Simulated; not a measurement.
Compare A (`C/C=C/C(F)F`) with its isomer B (`F[C@@H]1CC[C@H]1F`).

Calculated with an electronic-structure code (gas phase, PBE0-D4/def2-TZVP geometries, no zero-point term in ΔE). CCSD(T)/CBS is the MP2 limit (def2-TZVPP, def2-QZVPP) plus CCSD(T) − MP2 in def2-TZVPP, frozen cores. Functionals use def2-TZVPP. B3LYP here is the variant with VWN-RPA as its local correlation; programs differ in this. Each species was taken in one conformer, which may not be the lowest.

**Question.** Which isomer does CCSD(T)/CBS put lower? Give the gap. (Estimate.)

**Answer.** The calculation gave: A, by 29.9 kJ/mol.

**Question.** Give E(B) − E(A) in kJ/mol with B2PLYP, B3LYP, CCSD(T)/def2-TZVPP, CCSD(T)/def2-SVP, PBE0-D4, HF/def2-TZVPP, ωB97M-V. (Estimate.)

**Answer.** The program gave: B2PLYP 38.4, B3LYP 43.9, CCSD(T)/def2-TZVPP 30.0, CCSD(T)/def2-SVP 34.5, PBE0-D4 17.9, HF/def2-TZVPP 45.7, ωB97M-V 24.7. None reverses the order clearly.

**Question.** Does the order hold for the free energy at 298.15 K (harmonic terms from PBE0-D4)? (An estimate is asked.)

**Answer.** The program gave: Yes: G(B) − G(A) = +41.5 kJ/mol, for one conformer each.

Largest T1 diagnostic: 0.011.

Leaving LDA and LC-ωPBE aside and taking each functional with its dispersion term where it has one, the values, not all of them listed here, spread over 33.5 kJ/mol, from PBE-QIDH to BLYP-D4. LDA lies −15.9 kJ/mol from PBE without D4. From r2SCAN to r2SCAN0 (25 % exact exchange), in def2-TZVPP and without D4, E(B) − E(A) moves by −7.3 kJ/mol.

Wall-clock times of runs on species here (12 atoms): BLYP-D4/def2-TZVPP single point (2 runs), 0.85 to 2.2 s each; B97M-V/def2-TZVPP single point (2 runs), 2.8 to 10 s each; PBE0-D4/def2-TZVP relaxation (2 runs), 7.5 to 30 s each; CCSD(T)/def2-TZVPP single point (2 runs), 78 s to 5.3 min each. They ran on 4 threads of AMD EPYC 9R45 or Arm Neoverse V1. The hosts were shared with other jobs. The program was a development build.
